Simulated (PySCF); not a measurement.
C4H8, SMILES C=CCC, singlet (GFN2-xTB optimised geometry):

```
12

C      1.405    -1.268     0.925
C      0.654    -0.702     0.000
C     -0.841    -0.702     0.000
C     -1.394     0.723     0.000
H      2.481    -1.239     0.886
H      0.974    -1.791     1.763
H      1.113    -0.180    -0.830
H     -1.197    -1.220    -0.896
H     -1.212    -1.242     0.873
H     -1.064     1.256     0.889
H     -2.481     0.710    -0.012
H     -1.046     1.268    -0.875
```

Computed with CAM-B3LYP/def2-TZVP (PySCF 2.14.0).

### Question
What are the frontier orbital energies and the dipole moment?

### Answer
HOMO-2 -11.12 eV, HOMO-1 -10.80 eV, HOMO -8.74 eV, LUMO 1.55 eV, LUMO+1 2.31 eV; dipole moment 0.39 D.

On the same geometry PBE/def2-TZVP run with PySCF gives HOMO-2 -8.19 eV, HOMO-1 -7.92 eV, HOMO -6.26 eV, LUMO -0.61 eV, LUMO+1 0.76 eV; dipole moment 0.42 D.

Meta-Löwdin charges at CAM-B3LYP/def2-TZVP: C1 -0.28, C2 -0.09, C3 -0.18, C4 -0.33, H5 0.12, H6 0.11, H7 0.11, H8 0.11, H9 0.10, H10 0.11, H11 0.11, H12 0.11.
